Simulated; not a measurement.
Input file for the program: R-CCSD(T)/aug-cc-pV(D+d)Z on SiH4 (SMILES [SiH4]). Files ending in .json are basis or fitting sets from the Basis Set Exchange.

Input:
```yaml
crystal:
  periodic: [false, false, false]
  atoms:
    - {symbol: Si, position_ang: [-0.26225026, -0.05828708, 0.21814180]}
    - {symbol: H, position_ang: [-0.04980039, 1.27412395, 0.82569890]}
    - {symbol: H, position_ang: [-1.64617342, -0.50909630, 0.48457646]}
    - {symbol: H, position_ang: [0.69436918, -1.02382723, 0.80310152]}
    - {symbol: H, position_ang: [-0.04378069, 0.02655886, -1.24399954]}
basis:
  gaussian:
    orbitals: aug-cc-pV_D+d_Z.json
magnetization: {spin_polarized: false}
correlation: {method: ccsd_t, electrons: outside_noble_gas}
scf: {lower_state_search: off}
```

Output:

```
Functional definition: HF
[...]
these checks for a lower state are left out or cut short: stability, starts, cluster_reference, orbital_swaps, neighbouring_geometries, increment
integrals: 0.04 GiB planned
680 factors; integrals over basis functions are off by at most 8.3e-4 eV
mean field: 0.10 GiB planned
mean field evaluation 1: about -7924.6875 eV, gradient 9.7e0 eV
mean field evaluation 2: about -7924.6867 eV, gradient 9.7e0 eV
mean field evaluation 4: about -7925.3241 eV, gradient 3.2e-1 eV
mean field evaluation 8: about -7925.3251 eV, gradient 1.4e-5 eV
mean field -7925.32509593 eV, -291.2503252973 hartree, gradient 2.7e-6 eV, S^2 0.000000; 0 other end points of the search recorded, 0 dependent functions left out
5 core orbitals not correlated
reference -7925.32509593 eV, -291.2503252973 hartree; 4, 4 occupied and 59, 59 virtual orbitals, 680 factors
second order -3.30597427 eV of doubles, -0.00000000 eV of singles
coupled cluster: 0.14 GiB planned
cycle   1  -3.94718328 eV  change   -6.4e-1 eV  update   5.6e-2
cycle   2  -4.17200068 eV  change   -2.2e-1 eV  update   1.9e-2
cycle   3  -4.17593251 eV  change   -3.9e-3 eV  update   4.2e-3
cycle   4  -4.17480720 eV  change    1.1e-3 eV  update   1.4e-3
cycle   5  -4.17461227 eV  change    1.9e-4 eV  update   4.0e-4
cycle   6  -4.17456761 eV  change    4.5e-5 eV  update   8.0e-5
cycle   7  -4.17457440 eV  change   -6.8e-6 eV  update   2.0e-5
cycle   8  -4.17457904 eV  change   -4.6e-6 eV  update   4.8e-6
perturbative correction -0.07870779 eV, -0.0028924581 hartree
Total energy: -7929.57838277 eV, -291.4066307054 hartree
Checks for a lower state left out: stability, starts, cluster_reference, orbital_swaps, neighbouring_geometries, increment
```

Self-consistency was reached.

Cost: around 1.1 core-seconds (rough).
